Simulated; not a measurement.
Input (B3LYP-D3(BJ)/def2-TZVP):

Input:
```yaml
crystal:
  periodic: [false, false, false]
  atoms:
    - {symbol: S, position_ang: [-0.03344015, 0.63920944, -0.03275596]}
    - {symbol: H, position_ang: [-0.95230827, -0.35364072, 0.01423465]}
    - {symbol: H, position_ang: [0.96212004, -0.24543988, -0.02621966]}
basis:
  gaussian:
    orbitals: def2-TZVP
hamiltonian:
  xc: b3lyp
  dispersion: d3bj
total_charge: -1
magnetization: {spin_polarized: true, initial_magnetization: 1}
relax: {f_tol: 0.002, max_steps: 150}
```

Output:

```
WARN dft: RAYON_NUM_THREADS=1 ignored (pool sized by the plan → 1); use --threads N
Functional definition: B3LYP
integrals: 0.01 GiB planned
359 factors; their error is unknown
mean field: 0.11 GiB planned
mean field evaluation 1: about -10865.6551 eV, gradient 1.2e1 eV
mean field evaluation 2: about -10865.5796 eV, gradient 1.4e1 eV
mean field evaluation 4: about -10866.4107 eV, gradient 3.5e-1 eV
mean field evaluation 8: about -10866.4282 eV, gradient 2.4e-2 eV
mean field evaluation 16: about -10866.4282 eV, gradient 1.2e-4 eV
mean field evaluation 32: about -10866.4282 eV, gradient 2.7e-6 eV
mean field -10866.42823770 eV, -399.3338722060 hartree, gradient 5.0e-6 eV, S^2 0.751325; 3 other end points of the search recorded, 0 dependent functions left out
the calculation of the forces begins
reference -10866.42840066 eV, -399.3338781944 hartree; 10, 9 occupied and 39, 40 virtual orbitals, 359 factors
relax step   1: F+E_penalty+E_count = -10866.46637763 eV  Δ(F+E_penalty+E_count) = +0.000e0 eV  max|allowed force component| = 2.542e0 eV/Å  Δτ_max = 0.0000 Å  (115 SCF iters, accepted)
these checks for a lower state are left out or cut short: starts, cluster_reference, orbital_swaps, neighbouring_geometries, increment
integrals: 0.01 GiB planned
359 factors; their error is unknown
mean field: 0.11 GiB planned
mean field -10866.69073658 eV, -399.3435188616 hartree, gradient 2.1e-5 eV, S^2 0.751814; 0 other end points of the search recorded, 0 dependent functions left out
the calculation of the forces begins
reference -10866.69091296 eV, -399.3435253438 hartree; 10, 9 occupied and 39, 40 virtual orbitals, 359 factors
relax step   2: F+E_penalty+E_count = -10866.72875192 eV  Δ(F+E_penalty+E_count) = -2.624e-1 eV  max|allowed force component| = 1.599e0 eV/Å  Δτ_max = 0.1030 Å  (35 SCF iters, accepted)
these checks for a lower state are left out or cut short: starts, cluster_reference, orbital_swaps, neighbouring_geometries, increment
integrals: 0.01 GiB planned
359 factors; their error is unknown
mean field: 0.11 GiB planned
mean field -10867.02965512 eV, -399.3559738885 hartree, gradient 2.6e-5 eV, S^2 0.753057; 0 other end points of the search recorded, 0 dependent functions left out
the calculation of the forces begins
reference -10867.02983750 eV, -399.3559805906 hartree; 10, 9 occupied and 39, 40 virtual orbitals, 359 factors
relax step   3: F+E_penalty+E_count = -10867.06749808 eV  Δ(F+E_penalty+E_count) = -3.387e-1 eV  max|allowed force component| = 1.115e0 eV/Å  Δτ_max = 0.1950 Å  (36 SCF iters, accepted)
these checks for a lower state are left out or cut short: starts, cluster_reference, orbital_swaps, neighbouring_geometries, increment
integrals: 0.01 GiB planned
359 factors; their error is unknown
mean field: 0.11 GiB planned
mean field evaluation 64: about -10867.3117 eV, gradient 2.4e-2 eV
mean field -10867.33011280 eV, -399.3670155044 hartree, gradient 1.6e-5 eV, S^2 0.753660; 0 other end points of the search recorded, 0 dependent functions left out
the calculation of the forces begins
reference -10867.33031544 eV, -399.3670229513 hartree; 10, 9 occupied and 39, 40 virtual orbitals, 359 factors
relax step   4: F+E_penalty+E_count = -10867.37749573 eV  Δ(F+E_penalty+E_count) = -3.100e-1 eV  max|allowed force component| = 1.444e0 eV/Å  Δτ_max = 0.2000 Å  (32 SCF iters, accepted)
these checks for a lower state are left out or cut short: starts, cluster_reference, orbital_swaps, neighbouring_geometries, increment
integrals: 0.01 GiB planned
359 factors; their error is unknown
mean field: 0.11 GiB planned
mean field -10867.38778209 eV, -399.3691348117 hartree, gradient 1.6e-5 eV, S^2 0.754857; 0 other end points of the search recorded, 0 dependent functions left out
the calculation of the forces begins
reference -10867.38799218 eV, -399.3691425326 hartree; 10, 9 occupied and 39, 40 virtual orbitals, 359 factors
relax step   5: F+E_penalty+E_count = -10867.43428568 eV  Δ(F+E_penalty+E_count) = -5.679e-2 eV  max|allowed force component| = 8.484e-1 eV/Å  Δτ_max = 0.1928 Å  (29 SCF iters, accepted)
these checks for a lower state are left out or cut short: starts, cluster_reference, orbital_swaps, neighbouring_geometries, increment
integrals: 0.01 GiB planned
359 factors; their error is unknown
mean field: 0.11 GiB planned
mean field -10867.43898135 eV, -399.3710163500 hartree, gradient 2.2e-5 eV, S^2 0.754628; 0 other end points of the search recorded, 0 dependent functions left out
the calculation of the forces begins
reference -10867.43919075 eV, -399.3710240450 hartree; 10, 9 occupied and 39, 40 virtual orbitals, 359 factors
relax step   6: F+E_penalty+E_count = -10867.48622844 eV  Δ(F+E_penalty+E_count) = -5.194e-2 eV  max|allowed force component| = 1.529e-1 eV/Å  Δτ_max = 0.1139 Å  (30 SCF iters, accepted)
these checks for a lower state are left out or cut short: starts, cluster_reference, orbital_swaps, neighbouring_geometries, increment
integrals: 0.01 GiB planned
359 factors; their error is unknown
mean field: 0.11 GiB planned
mean field -10867.45152468 eV, -399.3714773089 hartree, gradient 1.4e-5 eV, S^2 0.754968; 0 other end points of the search recorded, 0 dependent functions left out
the calculation of the forces begins
reference -10867.45173470 eV, -399.3714850269 hartree; 10, 9 occupied and 39, 40 virtual orbitals, 359 factors
relax step   7: F+E_penalty+E_count = -10867.49927403 eV  Δ(F+E_penalty+E_count) = -1.305e-2 eV  max|allowed force component| = 5.056e-1 eV/Å  Δτ_max = 0.1951 Å  (32 SCF iters, accepted)
these checks for a lower state are left out or cut short: starts, cluster_reference, orbital_swaps, neighbouring_geometries, increment
integrals: 0.01 GiB planned
359 factors; their error is unknown
mean field: 0.11 GiB planned
mean field evaluation 96: about -10867.4108 eV, gradient 2.0e0 eV
mean field -10867.46290100 eV, -399.3718953810 hartree, gradient 2.4e-5 eV, S^2 0.754581; 0 other end points of the search recorded, 0 dependent functions left out
the calculation of the forces begins
reference -10867.46311014 eV, -399.3719030666 hartree; 10, 9 occupied and 39, 40 virtual orbitals, 359 factors
relax step   8: F+E_penalty+E_count = -10867.51091125 eV  Δ(F+E_penalty+E_count) = -1.164e-2 eV  max|allowed force component| = 6.705e-2 eV/Å  Δτ_max = 0.0720 Å  (29 SCF iters, accepted)
these checks for a lower state are left out or cut short: starts, cluster_reference, orbital_swaps, neighbouring_geometries, increment
integrals: 0.01 GiB planned
359 factors; their error is unknown
mean field: 0.11 GiB planned
mean field -10867.46410986 eV, -399.3719398056 hartree, gradient 1.6e-5 eV, S^2 0.754466; 0 other end points of the search recorded, 0 dependent functions left out
the calculation of the forces begins
reference -10867.46431873 eV, -399.3719474814 hartree; 10, 9 occupied and 39, 40 virtual orbitals, 359 factors
relax step   9: F+E_penalty+E_count = -10867.51237798 eV  Δ(F+E_penalty+E_count) = -1.467e-3 eV  max|allowed force component| = 4.811e-2 eV/Å  Δτ_max = 0.0429 Å  (30 SCF iters, accepted)
these checks for a lower state are left out or cut short: starts, cluster_reference, orbital_swaps, neighbouring_geometries, increment
integrals: 0.01 GiB planned
359 factors; their error is unknown
mean field: 0.11 GiB planned
mean field -10867.46425147 eV, -399.3719450096 hartree, gradient 1.9e-5 eV, S^2 0.754501; 0 other end points of the search recorded, 0 dependent functions left out
the calculation of the forces begins
reference -10867.46446042 eV, -399.3719526884 hartree; 10, 9 occupied and 39, 40 virtual orbitals, 359 factors
relax step  10: F+E_penalty+E_count = -10867.51249423 eV  Δ(F+E_penalty+E_count) = -1.162e-4 eV  max|allowed force component| = 2.468e-3 eV/Å  Δτ_max = 0.0044 Å  (24 SCF iters, accepted)
these checks for a lower state are left out or cut short: starts, cluster_reference, orbital_swaps, neighbouring_geometries, increment
integrals: 0.01 GiB planned
359 factors; their error is unknown
mean field: 0.11 GiB planned
mean field -10867.46425477 eV, -399.3719451308 hartree, gradient 2.1e-5 eV, S^2 0.754502; 0 other end points of the search recorded, 0 dependent functions left out
the calculation of the forces begins
reference -10867.46446372 eV, -399.3719528098 hartree; 10, 9 occupied and 39, 40 virtual orbitals, 359 factors
relax step  11: F+E_penalty+E_count = -10867.51249476 eV  Δ(F+E_penalty+E_count) = -5.291e-7 eV  max|allowed force component| = 1.794e-4 eV/Å  Δτ_max = 0.0005 Å  (20 SCF iters, accepted)
integrals: 0.01 GiB planned
359 factors; their error is unknown
mean field: 0.11 GiB planned
mean field evaluation 128: about -10867.3944 eV, gradient 2.4e0 eV
mean field -10867.46425477 eV, -399.3719451308 hartree, gradient 2.1e-5 eV, S^2 0.754502; 1 other end points of the search recorded, 0 dependent functions left out
the calculation of the forces begins
reference -10867.46446372 eV, -399.3719528098 hartree; 10, 9 occupied and 39, 40 virtual orbitals, 359 factors
Total energy: -10867.51270371 eV, -399.3737255968 hartree
Atom 0 at     0.307536     0.855941    -0.045748 Å, force    -0.000049     0.000045    -0.000000 eV/Å
Atom 1 at    -1.359511    -0.538652     0.027587 Å, force    -0.000131    -0.000005     0.000003 eV/Å
Atom 2 at     1.028347    -0.277160    -0.026580 Å, force     0.000179    -0.000040    -0.000002 eV/Å
Dipole moment:     0.504635     0.221348    -0.016314 e Å
```
